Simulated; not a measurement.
in.yaml

```yaml
crystal:
  periodic: [false, false, false]
  atoms:
    - {symbol: B, position_ang: [0.000000, 0.000000, 1.148174]}
    - {symbol: B, position_ang: [0.000000, 0.000000, -1.539584]}
    - {symbol: H, position_ang: [0.000000, 1.561577, 2.099097]}
    - {symbol: H, position_ang: [0.000000, -1.561577, 2.099097]}
basis:
  gaussian: {orbitals: 6-31G, point_charges: [{charge: 1.00, position_ang: [4.018, 0.859, 0.444]}]}
magnetization: {spin_polarized: true, initial_magnetization: 0}
hamiltonian: {xc: {name: r2SCAN}}
correlation: {method: bccd, electrons: valence}
accuracy: high
```

```sh
$ dft run in.yaml --threads 1 --pin off --events-out ev --progress --plain --max-ram 2393MiB
```

The program prints:

```
534 factors; integrals over basis functions are off by at most 3.2e-9 eV
mean field evaluation 1: about -1371.1974 eV, gradient 8.7e0 eV
mean field evaluation 2: about -1371.1959 eV, gradient 8.7e0 eV
mean field evaluation 4: about -1367.3353 eV, gradient 2.1e1 eV
mean field evaluation 8: about -1372.5296 eV, gradient 1.6e-1 eV
mean field evaluation 16: about -1372.5300 eV, gradient 1.6e-4 eV
mean field evaluation 32: about -1372.5264 eV, gradient 4.7e-1 eV
mean field evaluation 64: about -1372.5579 eV, gradient 3.6e-1 eV
mean field evaluation 96: about -1372.5554 eV, gradient 5.0e-1 eV
mean field evaluation 128: about -1352.2140 eV, gradient 2.3e1 eV
mean field -1372.56931290 eV, -50.4409918882 hartree, gradient 9.3e-8 eV, S^2 0.340411; 14 other end points of the search recorded, 0 dependent functions left out
2 core orbitals not correlated: weight in the atoms' cores, before any rotation towards them, 1.000 or more for the frozen orbitals, at most 0.000 for the correlated occupied ones
reference -1363.17907661 eV, -50.0959070695 hartree; 4, 4 occupied and 16, 16 virtual orbitals, 534 factors
second order -3.07595870 eV of doubles, -0.23153594 eV of singles
cycle   1  -3.96852080 eV  change   -6.7e-1 eV  update   1.2e-1
...
cycle  40  -4.73774112 eV  change   -5.5e-9 eV  update   3.0e-8
cycle  41  -4.73774113 eV  change   -1.9e-8 eV  update   2.4e-8
cycle  42  -4.73774114 eV  change   -5.0e-9 eV  update   1.9e-8
cycle  43  -4.73774115 eV  change   -1.1e-8 eV  update   1.4e-8
cycle  44  -4.73774115 eV  change   2.5e-10 eV  update   8.7e-9
cycle  45  -4.73774115 eV  change    1.6e-9 eV  update   5.4e-9
cycle  46  -4.73774115 eV  change  -3.6e-11 eV  update   3.0e-9
cycle  47  -4.73774115 eV  change  -2.0e-12 eV  update   1.9e-9
cycle  48  -4.73774115 eV  change  -4.7e-10 eV  update   1.1e-9
cycle  49  -4.73774115 eV  change   7.1e-11 eV  update  6.4e-10
WARN: the results are in doubt because among natural orbitals full CI differs from the method by -0.093 eV
Total energy: -1367.91681776 eV, -50.2700158453 hartree
In doubt: among natural orbitals full CI differs from the method by -0.093 eV
```

Ran on 1 thread of Intel Xeon Platinum 8488C, shared host: 10 s wall, 0.2 GiB peak host memory.
